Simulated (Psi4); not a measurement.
# TPSSh/cc-pVTZ run of SiH4 (silane)

Aim: the energy change on altering one bond length of SiH4 (silane) at TPSSh/cc-pVTZ, from 2 runs. The job is set up through a Python script.

The results are computed with Psi4 1.11.

3 further runs of the same task are left out: 3 that didn't finish.

### 1 Starting point

SiH4 has 5 atoms, charge 0, and is taken as a singlet. As SMILES, `[SiH4]`. Geometry: relaxed at PBE0-D4/def2-TZVP.

Bond lengths: Si1–H2 1.485 Å, Si1–H3 1.485 Å, Si1–H4 1.485 Å, Si1–H5 1.485 Å. Angles: H2–Si1–H3 109.5°, H2–Si1–H4 109.5°, H2–Si1–H5 109.5°, H3–Si1–H4 109.5°, H3–Si1–H5 109.5°, H4–Si1–H5 109.5°.

### 2 A single-point energy at TPSSh/cc-pVTZ

File run.py:

```python
import psi4

psi4.set_memory(1600000000)
psi4.set_num_threads(1)
psi4.core.set_output_file('output.dat', False)

m = psi4.geometry("""
Si     0.000000     0.000000    -0.000100
H      0.967600    -0.688400     0.890900
H     -1.331000     0.044900     0.656000
H     -0.105100    -0.740300    -1.282600
H      0.468500     1.383800    -0.264200
units angstrom
symmetry c1
no_reorient
no_com
""")

psi4.set_options({
    'puream': True,
    'e_convergence': 1e-09,
    'd_convergence': 1e-08,
    'scf_type': 'pk',
    'dft_radial_points': 99,
    'dft_spherical_points': 590,
})

e_tot, wfn = psi4.energy('tpssh/cc-pVTZ', return_wfn=True)
psi4.oeprop(wfn, 'LOWDIN_CHARGES', 'QUADRUPOLE', 'WIBERG_LOWDIN_INDICES')
print('E =', round(e_tot, 9))
for k, v in sorted(psi4.core.scalar_variables().items()):
    print(f'{k:45s} {v:18.10f}')
```

Run with:

```console
$ python run.py
```

output.dat:

```text
[...]
  Running in c1 symmetry.
[...]
  Nuclear repulsion =   21.270588269772578
[...]
  Multiplicity = 1
[...]
  Nalpha       = 9
  Nbeta        = 9
[...]
    Number of basis functions: 90
[...]
   @RKS iter   1:  -291.87973664950732   -3.39867e-01   3.13194e-03 ADIIS/DIIS
[...]
   @RKS iter   8:  -291.91809043426252   -1.02318e-12   1.78191e-09 DIIS
[...]
    Orbital Energies [Eh]
    ---------------------
    Doubly Occupied:
       1A    -65.998091     2A     -5.217918     3A     -3.564922
       4A     -3.564921     5A     -3.564921     6A     -0.531117
       7A     -0.341429     8A     -0.341410     9A     -0.341395
[...]
  @RKS Final Energy:  -291.91809043426252
   => Energetics <=
    Nuclear Repulsion Energy =             21.2705882697725777
    One-Electron Energy =                -445.6559125825294245
    Two-Electron Energy =                 152.6976570718564972
    DFT Exchange-Correlation Energy =     -20.2304231933621423
    Empirical Dispersion Energy =           0.0000000000000000
    VV10 Nonlocal Energy =                  0.0000000000000000
    Total Energy =                       -291.9180904342624672
[...]
 Multipole Moments:
 ------------------------------------------------------------------------------------
     Multipole            Electronic (a.u.)      Nuclear  (a.u.)        Total (a.u.)
 ------------------------------------------------------------------------------------
 L = 1.  Multiply by 2.5417464519 to convert [e a0] to [Debye]
 Dipole X            :         -0.0000012            0.0000000           -0.0000012
 Dipole Y            :         -0.0000073            0.0000000           -0.0000073
 Dipole Z            :          0.0022568           -0.0024566           -0.0001998
 Magnitude           :                                                    0.0002000
 L = 2.  Multiply by 1.3450342976 to convert [e a0^2] to [Debye ang]
 Quadrupole XX       :        -22.7448361           10.4930348          -12.2518013
 Quadrupole XY       :         -0.0008658            0.0009217            0.0000559
[...]
```

The script printed:

```text
E = -291.918090434
CURRENT ENERGY                                   -291.9180904343
CURRENT REFERENCE ENERGY                         -291.9180904343
DD SOLVATION ENERGY                                 0.0000000000
DFT FUNCTIONAL TOTAL ENERGY                      -291.9180904343
DFT TOTAL ENERGY                                 -291.9180904343
DFT VV10 ENERGY                                     0.0000000000
DFT XC ENERGY                                     -20.2304231934
GRID ELECTRONS ALPHA                                9.0000000048
GRID ELECTRONS BETA                                 9.0000000048
GRID ELECTRONS TOTAL                               18.0000000097
NUCLEAR REPULSION ENERGY                           21.2705882698
ONE-ELECTRON ENERGY                              -445.6559125825
PCM POLARIZATION ENERGY                             0.0000000000
PE ENERGY                                           0.0000000000
SCF ITERATION ENERGY                             -291.9180904343
SCF ITERATIONS                                      8.0000000000
SCF TOTAL ENERGY                                 -291.9180904343
TWO-ELECTRON ENERGY                               152.6976570719
XC GRID RADIAL POINTS                              99.0000000000
XC GRID SPHERICAL POINTS                          590.0000000000
XC GRID TOTAL POINTS                           280346.0000000000
```

It took 30 s on 1 thread of Intel Xeon Platinum 8223CL at 3.00GHz (Skylake/Cascade Lake), shared host; peak memory 1.1 GiB.

### 3 The distorted shape

File h4si.xyz:

```xyz
5
H4Si
Si    -0.374786    -1.106999     0.211172
H      0.592814    -1.795399     1.102172
H     -1.705786    -1.062099     0.867272
H     -0.479886    -1.847299    -1.071328
H      0.468500     1.383800    -0.264200
```

File calc.py:

```python
import psi4

psi4.set_memory(1600000000)
psi4.set_num_threads(1)
psi4.set_output_file('output.dat', False)

with open('h4si.xyz') as f:
    atoms = ''.join(f.readlines()[2:])
m = psi4.geometry('0 1\n' + atoms + 'symmetry c1\nno_reorient\nno_com')

psi4.set_options(dict(puream=True, e_convergence=1e-09, d_convergence=1e-08, scf_type='pk', dft_radial_points=99, dft_spherical_points=590))

E, wfn = psi4.energy('tpssh/cc-pVTZ', return_wfn=True)
psi4.oeprop(wfn, 'QUADRUPOLE', 'WIBERG_LOWDIN_INDICES', 'MULLIKEN_CHARGES')
print('E =', round(E, 9))
```

Run with:

```console
$ python calc.py
```

output.dat:

```text
[...]
  Running in c1 symmetry.
[...]
  Nuclear repulsion =   18.856460804808737
[...]
  Multiplicity = 1
[...]
  Nalpha       = 9
  Nbeta        = 9
[...]
    Number of basis functions: 90
[...]
   @RKS iter   1:  -291.73071368528235   -3.48854e-01   3.42090e-03 DIIS/ADIIS
[...]
   @RKS iter  10:  -291.79600461839738   -3.80851e-12   2.02859e-09 DIIS
[...]
    Orbital Energies [Eh]
    ---------------------
    Doubly Occupied:
       1A    -66.051880     2A     -5.265640     3A     -3.615624
       4A     -3.611471     5A     -3.611470     6A     -0.536699
       7A     -0.363275     8A     -0.363243     9A     -0.252804
[...]
  @RKS Final Energy:  -291.79600461839738
   => Energetics <=
    Nuclear Repulsion Energy =             18.8564608048087372
    One-Electron Energy =                -440.2701421293197654
    Two-Electron Energy =                 149.7020817739103791
    DFT Exchange-Correlation Energy =     -20.0844050677967516
    Empirical Dispersion Energy =           0.0000000000000000
    VV10 Nonlocal Energy =                  0.0000000000000000
    Total Energy =                       -291.7960046183973759
[...]
 Multipole Moments:
 ------------------------------------------------------------------------------------
     Multipole            Electronic (a.u.)      Nuclear  (a.u.)        Total (a.u.)
 ------------------------------------------------------------------------------------
 L = 1.  Multiply by 2.5417464519 to convert [e a0] to [Debye]
 Dipole X            :         11.8194865          -12.0401292           -0.2206428
 Dipole Y            :         34.9109908          -35.5627238           -0.6517331
 Dipole Z            :         -6.6604903            6.7847291            0.1242388
 Magnitude           :                                                    0.6991956
 L = 2.  Multiply by 1.3450342976 to convert [e a0^2] to [Debye ang]
 Quadrupole XX       :        -32.8664201           20.2744377          -12.5919825
 Quadrupole XY       :        -28.7194387           28.8920834            0.1726446
[...]
  Mulliken Charges: (a.u.)
   Center  Symbol    Alpha    Beta     Spin     Total
       1    SI     6.89344  6.89344  0.00000  0.21313
       2     H     0.51340  0.51340  0.00000 -0.02681
       3     H     0.51340  0.51340  0.00000 -0.02681
       4     H     0.51340  0.51340  0.00000 -0.02679
       5     H     0.56636  0.56636  0.00000 -0.13272
   Total alpha =  9.00000, Total beta =  9.00000, Total charge =  0.00000
  Wiberg Bond Indices using Orthogonal Lowdin Orbitals:
[...]
```

On the terminal:

```text
E = -291.796004618
```

It took 34 s on 1 thread of Intel Xeon Platinum 8223CL at 3.00GHz (Skylake/Cascade Lake), shared host; peak memory 1.1 GiB.

### 4 Results

Level: TPSSh/cc-pVTZ.

```
                                                          quantity          value
                                         first shape: total energy  -291.91809 Eh
                                        first shape: dipole moment         0.00 D
                                          first shape: HOMO energy       -9.29 eV
                                          first shape: LUMO energy        0.88 eV
                                        first shape: HOMO–LUMO gap       10.17 eV
                                     distorted shape: total energy  -291.79600 Eh
                                    distorted shape: dipole moment         1.78 D
                                      distorted shape: HOMO energy       -6.88 eV
                                      distorted shape: LUMO energy       -3.21 eV
                                    distorted shape: HOMO–LUMO gap        3.67 eV
energy change with the Si1–H5 bond stretched from 1.485 to 2.672 Å       3.322 eV
```

**Reading.** One bond (distorted shape) is far stretched, which a spin-restricted single reference describes badly; a broken-symmetry solution may lie lower. With the Si1–H5 bond stretched from 1.485 to 2.672 Å the energy rises by 3.32 eV (77 kcal/mol). The first shape isn't relaxed at this level, so the change isn't measured from a minimum. A restricted reference can't describe the breaking bond well at this length. Mulliken charges (distorted shape) run from -0.13 on H5 to +0.21 on Si1.
